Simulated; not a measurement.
# Nudged elastic band run: CH3SSi

Input:

```yaml
crystal:
  periodic: [false, false, false]
  atoms:
    - { symbol: Si, position_ang: [-0.853083, 0.37389, -0.781833] }
    - { symbol: C, position_ang: [0.210078, -0.405152, 0.304138] }
    - { symbol: S, position_ang: [1.036868, -0.412784, 1.776339] }
    - { symbol: H, position_ang: [-1.583022, -0.421577, -1.806225] }
    - { symbol: H, position_ang: [-1.042008, 1.8555, -0.888855] }
    - { symbol: H, position_ang: [2.231177, -0.989867, 1.396437] }
magnetization:
  spin_polarized: true
  initial_magnetization: 1
basis:
  gaussian: { orbitals: def2-SVPD }
hamiltonian:
  xc: blyp
neb:
  order_check: false
  images: 7
  f_tol: 0.03
  max_iterations: 60
  final_atoms:
    - { symbol: Si, position_ang: [-0.60049145, 0.23439909, -0.61016189] }
    - { symbol: C, position_ang: [0.6054491, -0.38397916, 0.57547432] }
    - { symbol: S, position_ang: [1.1397777, 0.50941454, 1.90708136] }
    - { symbol: H, position_ang: [-0.99152974, -0.56015712, -1.81365692] }
    - { symbol: H, position_ang: [-1.15989467, 1.60463343, -0.47267047] }
    - { symbol: H, position_ang: [1.00669905, -1.40430078, 0.41393461] }
  initial_path:
    images:
      - { positions_ang: [[-0.853083, 0.37389, -0.781833], [0.210078, -0.405152, 0.304138], [1.036868, -0.412784, 1.776339], [-1.583022, -0.421577, -1.806225], [-1.042008, 1.8555, -0.888855], [2.231177, -0.989867, 1.396437]] }
      - { positions_ang: [[-0.80879838, 0.37726497, -0.74738175], [0.27651979, -0.4472699, 0.30590848], [1.10936338, -0.29250469, 1.74656121], [-1.4985888, -0.42082781, -1.78428882], [-1.09778565, 1.82429293, -0.8502077], [2.01929966, -1.04094549, 1.32940957]] }
      - { positions_ang: [[-0.76451376, 0.38063993, -0.71293049], [0.34296158, -0.48938781, 0.30767895], [1.18185877, -0.17222537, 1.71678341], [-1.4141556, -0.42007863, -1.76235263], [-1.15356331, 1.79308587, -0.81156039], [1.80742232, -1.09202399, 1.26238215]] }
      - { positions_ang: [[-0.72022915, 0.3840149, -0.67847924], [0.40940337, -0.53150571, 0.30944943], [1.25435415, -0.05194606, 1.68700562], [-1.3297224, -0.41932944, -1.74041645], [-1.20934096, 1.7618788, -0.77291309], [1.59554497, -1.14310248, 1.19535472]] }
      - { positions_ang: [[-0.67594453, 0.38738986, -0.64402798], [0.47584516, -0.57362361, 0.31121991], [1.32684954, 0.06833325, 1.65722782], [-1.2452892, -0.41858026, -1.71848026], [-1.26511861, 1.73067173, -0.73426579], [1.38366763, -1.19418098, 1.1283273]] }
      - { positions_ang: [[-0.65708126, 0.34914217, -0.63556146], [0.50824615, -0.5262125, 0.37728351], [1.28008158, 0.17860357, 1.71969121], [-1.18184933, -0.45397447, -1.74227443], [-1.23881262, 1.69916216, -0.66886696], [1.28942549, -1.24671093, 0.94972913]] }
      - { positions_ang: [[-0.63821799, 0.31089447, -0.62709494], [0.54064713, -0.47880138, 0.44334712], [1.23331362, 0.2888739, 1.78215459], [-1.11840947, -0.48936869, -1.76606859], [-1.21250664, 1.66765258, -0.60346813], [1.19518334, -1.29924088, 0.77113095]] }
      - { positions_ang: [[-0.61935472, 0.27264678, -0.61862842], [0.57304812, -0.43139027, 0.50941072], [1.18654566, 0.39914422, 1.84461797], [-1.05496961, -0.52476291, -1.78986276], [-1.18620065, 1.63614301, -0.5380693], [1.1009412, -1.35177083, 0.59253278]] }
      - { positions_ang: [[-0.60049145, 0.23439909, -0.61016189], [0.6054491, -0.38397916, 0.57547432], [1.1397777, 0.50941454, 1.90708136], [-0.99152974, -0.56015712, -1.81365692], [-1.15989467, 1.60463343, -0.47267047], [1.00669905, -1.40430078, 0.41393461]] }
```

Run as:

```bash
$ dft run input.yaml --threads 2 --pin off --max-ram 3072MiB --backend cpu --events-out ev --progress --plain --runs-dir out
```

Output, in part (warnings, iteration lines, the closing report on the highest movable image, with atoms numbered from 0):

```
NEB end point (image 0): max|allowed force component| = 7.154e-3 eV/Å (the criterion of neb.relax_end_points is 1.000e-2)
NEB end point (image 8): max|allowed force component| = 8.352e-3 eV/Å (the criterion of neb.relax_end_points is 1.000e-2)
NEB iter   1: max|band force component| = 4.922e0 eV/Å  barrier→ = 2.0051 eV  barrier← = 3.3232 eV  Δτ_max = 0.1233 Å  (860 SCF iters)
NEB iter   2: max|band force component| = 1.864e0 eV/Å  barrier→ = 1.6432 eV  barrier← = 2.9612 eV  Δτ_max = 0.1899 Å  (353 SCF iters)
NEB iter   3: max|band force component| = 8.186e-1 eV/Å  barrier→ = 1.3374 eV  barrier← = 2.6555 eV  Δτ_max = 0.1604 Å  (322 SCF iters)
NEB iter   4: max|band force component| = 1.548e0 eV/Å  barrier→ = 1.1901 eV  barrier← = 2.5082 eV  Δτ_max = 0.0803 Å  (307 SCF iters)
NEB iter   5: max|band force component| = 8.096e-1 eV/Å  barrier→ = 1.1474 eV  barrier← = 2.4655 eV  Δτ_max = 0.0808 Å  (288 SCF iters)
NEB iter   6: max|band force component| = 7.166e-1 eV/Å  barrier→ = 1.1222 eV  barrier← = 2.4403 eV  CI = image 4  Δτ_max = 0.1304 Å  (274 SCF iters)
NEB iter   7: max|band force component| = 3.318e-1 eV/Å  barrier→ = 1.1441 eV  barrier← = 2.4622 eV  CI = image 4  Δτ_max = 0.1573 Å  (293 SCF iters)
NEB iter   8: max|band force component| = 3.101e-1 eV/Å  barrier→ = 1.1379 eV  barrier← = 2.4560 eV  CI = image 4  Δτ_max = 0.0343 Å  (280 SCF iters)
NEB iter   9: max|band force component| = 1.036e-1 eV/Å  barrier→ = 1.1344 eV  barrier← = 2.4525 eV  CI = image 4  Δτ_max = 0.0271 Å  (268 SCF iters)
NEB iter  10: max|band force component| = 5.321e-2 eV/Å  barrier→ = 1.1329 eV  barrier← = 2.4510 eV  CI = image 4  Δτ_max = 0.1549 Å  (269 SCF iters)
NEB iter  11: max|band force component| = 4.023e-1 eV/Å  barrier→ = 1.1325 eV  barrier← = 2.4506 eV  CI = image 4  Δτ_max = 0.0816 Å  (281 SCF iters)
NEB iter  12: max|band force component| = 4.308e-1 eV/Å  barrier→ = 1.1323 eV  barrier← = 2.4504 eV  CI = image 4  Δτ_max = 0.0402 Å  (272 SCF iters)
NEB iter  13: max|band force component| = 6.553e-2 eV/Å  barrier→ = 1.1322 eV  barrier← = 2.4503 eV  CI = image 4  Δτ_max = 0.0789 Å  (267 SCF iters)
NEB iter  14: max|band force component| = 2.143e-1 eV/Å  barrier→ = 1.1321 eV  barrier← = 2.4502 eV  CI = image 4  Δτ_max = 0.0405 Å  (265 SCF iters)
NEB iter  15: max|band force component| = 3.723e-2 eV/Å  barrier→ = 1.1321 eV  barrier← = 2.4502 eV  CI = image 4  Δτ_max = 0.0068 Å  (260 SCF iters)
NEB iter  16: max|band force component| = 1.563e-2 eV/Å  barrier→ = 1.1320 eV  barrier← = 2.4501 eV  CI = image 4  Δτ_max = 0.0000 Å  (792 SCF iters)
Total energy: -19787.28663745 eV, -727.1693716215 hartree
Atom 0 at    -0.838581     0.330629    -0.610804 Å, force     0.001243     0.003728     0.000251 eV/Å
Atom 1 at     0.282063    -0.186311     0.588695 Å, force    -0.003944    -0.008082    -0.005638 eV/Å
Atom 2 at     1.287801    -0.332070     1.985230 Å, force     0.001600     0.002471     0.002733 eV/Å
Atom 3 at    -1.268780    -0.637828    -1.658306 Å, force    -0.000391     0.001078     0.001582 eV/Å
Atom 4 at    -0.997262     1.773424    -0.971750 Å, force     0.000558    -0.001313     0.000210 eV/Å
Atom 5 at     1.534769    -0.947834     0.666936 Å, force     0.000934     0.002118     0.000862 eV/Å
Dipole moment:    -0.037283     0.007709    -0.154366 e Å
```

It converged. A vibrational analysis at the climbing image gives one clearly imaginary mode, 1451i cm⁻¹: a first-order saddle point.

Final band (atoms are numbered from 1 in the order of the input):

| image | path coordinate (Å) | energy (kcal/mol) | S3–H6 (Å) | C2–H6 (Å) |
| --- | --- | --- | --- | --- |
| 0 | 0.00 | 0.0 | 1.38 | 2.37 |
| 1 | 0.43 | 0.5 | 1.38 | 2.36 |
| 2 | 0.86 | 1.4 | 1.38 | 2.33 |
| 3 | 1.29 | 10.8 | 1.36 | 1.97 |
| 4 | 1.72 | 26.1 | 1.48 | 1.47 |
| 5 | 2.15 | -0.3 | 1.88 | 1.14 |
| 6 | 2.59 | -23.0 | 2.27 | 1.10 |
| 7 | 3.02 | -28.6 | 2.40 | 1.11 |
| 8 | 3.46 | -30.4 | 2.43 | 1.11 |

Run time: 4.4 min on 2 threads of Arm Neoverse V2 (shared host), peak memory 0.21 GiB.
